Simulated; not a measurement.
Born–Oppenheimer molecular dynamics of C2H4 + H3N (10 atoms, charge 0, multiplicity 1). It starts from a relaxed structure.

The calculation used RKS PBE0/def2-SVP.

* ensemble: NVE (velocity Verlet)
* time step: 1 fs
* steps asked: 300
* starting velocities drawn for: 100 K
* seed: 474846

First frame:

```xyz
10
Properties=species:S:1:pos:R:3
N 0.084 -0.012 -2.212
H -0.408 0.843 -2.469
H 0.914 -0.047 -2.803
H -0.510 -0.782 -2.515
C -0.537 0.108 2.060
C 0.513 -0.109 1.270
H -0.458 0.089 3.152
H -1.530 0.316 1.648
H 0.432 -0.089 0.174
H 1.500 -0.316 1.696
```

**Question.** What does the run give?

**Answer.** The run went to its last step.

| Quantity | Value |
| --- | --- |
| steps done | 300 |
| time covered | 300 fs |
| mean temperature over the second half | 50 K |
| spread of the potential energy over the second half | 1.5 meV per atom |
| mean potential energy of the second half above the start | 5.3 meV per atom |

The conserved energy stayed within 0.27 meV per atom of its start (net change 0.14 meV per atom), so the integration is sound. Over the second half the temperature averaged 0.50 of the 100 K drawn at the start: a run that starts near a minimum puts about half its kinetic energy into the potential. A run of 0.3 ps of so small a system gives no equilibrium averages.

**Question.** What happens to the structure?

**Answer.** The same pairs are bonded in the first frame and the last. Pairs count as bonded within 1.25 times the sum of covalent radii (0.12 Å more for H–H). This is one draw of velocities; another would differ in detail.

**Question.** How do temperature and energy run in time?

**Answer.** 
```
time (fs)  T (K)  potential energy less start (eV)  conserved less start (meV/atom)
        0    100                             0.000                             0.00
       25     52                             0.052                             0.16
       50     48                             0.055                             0.15
       75     46                             0.058                             0.19
      100     47                             0.057                             0.15
      125     49                             0.054                             0.14
      150     47                             0.057                             0.23
      175     59                             0.044                             0.21
      200     53                             0.051                             0.24
      225     58                             0.044                             0.09
      250     35                             0.068                             0.14
      275     39                             0.064                             0.10
      300     42                             0.061                             0.14
```

Time of the run: 5.7 min on 1 thread of Arm Neoverse V2, with other jobs on the host, peak memory 0.13 GiB.
